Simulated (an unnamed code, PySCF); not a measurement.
Species: CS2 (charge 0, triplet). This is an excited triplet: at this geometry the singlet lies 1.06 eV lower at RI-MP2/CBS(aug-cc-pV(T+d)Z,aug-cc-pV(Q+d)Z)+[CCSD(T)-MP2]/aug-cc-pV(T+d)Z. 
Geometry from a B3LYP-D3(BJ)/def2-TZVP (unnamed code) optimisation:
```
C
S 1 1.6250
S 1 1.6250 2 126.12
```
Charge 0, spin multiplicity 3.

Total electronic energies in hartree. Valence correlation only, unless marked. UHF or UKS for open shells. Spin-orbit coupling is left out. Non-relativistic. CBS marks a two-point X^-3 extrapolation of the correlation energy; Hartree-Fock from the larger set.

```
level                                       program  energy (Eh)
------------------------------------  -------------  -----------
HF/aug-cc-pV(T+d)Z                          unnamed   -832.90289
HF-D3(BJ)/def2-TZVPD                  PySCF + dftd3   -832.91524
RI-HF/cc-pV(T+d)Z                           unnamed   -832.90128
BLYP/def2-TZVPD                             unnamed   -834.43621
PBE0/def2-QZVPP                             unnamed   -834.13442
M06-2X/def2-TZVPD                             PySCF   -834.37469
MP2/cc-pV(Q+d)Z                             unnamed   -833.39170
CCSD/STO-3G                                 unnamed   -823.78088
CCSD(T)/CBS(cc-pV(T+d)Z,cc-pV(Q+d)Z)        unnamed    -833.4792
```

Totals of different functionals don't rank their quality; only differences between species are comparable.
